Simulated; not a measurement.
The same path of C2H3N + HS (8 atoms, charge 0, multiplicity 2) was run twice with different band settings. Lost on the way: H1–C2. Made: H1–S5.

Level of theory: UKS PBE0-D4/def2-SVPD.

Relaxed end points:

```xyz
8
Properties=species:S:1:pos:R:3
H 0.433 1.010 0.653
C -0.478 1.085 0.043
C -0.750 -0.209 -0.556
N -0.937 -1.253 -1.017
S 2.216 -1.766 0.860
H -1.317 1.392 0.682
H -0.328 1.842 -0.738
H 1.161 -2.101 0.074
```

```xyz
8
Properties=species:S:1:pos:R:3
H 1.311 -1.408 -0.284
C -0.916 1.300 -0.058
C -0.898 0.264 -0.975
N -0.858 -0.626 -1.736
S 1.954 -1.038 0.845
H -0.169 1.310 0.737
H -1.661 2.092 -0.134
H 1.237 -1.893 1.606
```

Common settings: movable images 7; climbing image yes; spring 5.0 eV/Å²; optimiser quadratic models (default); start path through a guess of the saddle point; iteration limit 60; end points relaxed.

| run | force threshold |
| --- | --- |
| 1 | 0.05 eV/Å |
| 2 | 0.5 eV/Å |

(1) What does each run give, and how far can it be trusted?

## Answers

(1) Run 1: converged after 28 iterations, highest image 0.639 eV above the first end. A vibrational analysis at the climbing image gives one clearly imaginary mode, 982i cm⁻¹: a first-order saddle point.
Run 2: converged after 7 iterations, highest image 0.685 eV above the first end. The threshold of 0.5 eV/Å is loose, so the images may lie well off the minimum-energy path. The order of the stationary point at the top wasn't checked.

Wall-clock times: PBE0-D4/def2-SVPD vibrational analysis, 96 s; PBE0-D4/def2-SVPD relaxation (2 runs, 8 atoms), 2.3 to 3.1 min each; PBE0-D4/def2-SVPD path search (2 runs, 8 atoms), 5.9 to 20 min each. They ran on 4 threads of Arm Neoverse N1. The times give a sense of scale, and aren't a controlled comparison. The hosts were shared with other jobs. The program was a development build.
